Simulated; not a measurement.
`ClCC1CO1` → `ClC1CO1` + `[CH2]` (triplet) at 700 K and 1 bar (formal loss of a carbene).

Calculated with an electronic-structure code (gas phase, PBE0-D4/def2-TZVP geometries, no zero-point term in ΔE). CCSD(T)/CBS adds triple-zeta CCSD(T) − MP2 to the extrapolated MP2 energy (def2 sets, frozen cores). This one scheme is used for every species. Triplets are unrestricted, without spin–orbit coupling. Each species was taken in one conformer, which may not be the lowest.

```csv
species,CCSD(T)/CBS energy (Eh),H − E (kJ/mol),S (J/(mol·K))
`ClCC1CO1`,-652.06885,267.1,408.1
`ClC1CO1`,-612.80515,174.9,348.6
`[CH2]` (triplet),-39.09499,70.4,226.8
```

H − E and S are ideal-gas, rigid-rotor, harmonic terms from PBE0-D4/def2-TZVP, for one conformer and one mirror image of each species, with the whole ground term of open shells counted as degenerate. 1 Eh = 2625.50 kJ/mol, R = 8.31446 J/(mol·K).

**Question.** By hand: ΔE, ΔH, ΔS and ΔG.

**Answer.** ΔE = (-612.80515) + (-39.09499) − (-652.06885) = 0.16871 Eh = 442.9 kJ/mol. Δ(H − E) = 174.9 + 70.4 − 267.1 = -21.8, so ΔH = 421.1 kJ/mol. ΔS = 348.6 + 226.8 − 408.1 = 167.3 J/(mol·K). ΔG = 421.1 − 700 × (167.3)/1000 = 304.0 kJ/mol.

**Question.** By hand: the equilibrium constant, and the temperature at which ΔG would vanish if ΔH and ΔS stayed fixed.

**Answer.** log₁₀ K = −ΔG/(RT ln 10) = -22.7. ΔG = 0 at ΔH/ΔS = 2517 K, far beyond where these terms or the molecules hold.

The number of gas molecules changes by +1, which sets the sign of ΔS. A doubt of 5 kJ/mol in ΔE shifts log₁₀ K by 0.4 here. Other conformers and mirror images would add mixing entropy, several J/(mol·K) or more a flexible species. A triplet takes part, so the spin changes. These are equilibria of isolated gas molecules and say nothing of rates. Largest T1 diagnostic: 0.011 (customary marks: 0.02 for closed shells, 0.045 for open ones).

Wall-clock times of runs on species here (3 to 10 atoms): PBE0-D4/def2-TZVP relaxation (3 runs), 2.4 to 22 s each; PBE0-D4/def2-TZVP vibrational analysis (3 runs), 1.9 s to 2 min each. They ran on 2 to 4 threads of AMD EPYC 7R13 or Arm Neoverse V1 (where recorded). Some hosts were shared, and the program was a development build.
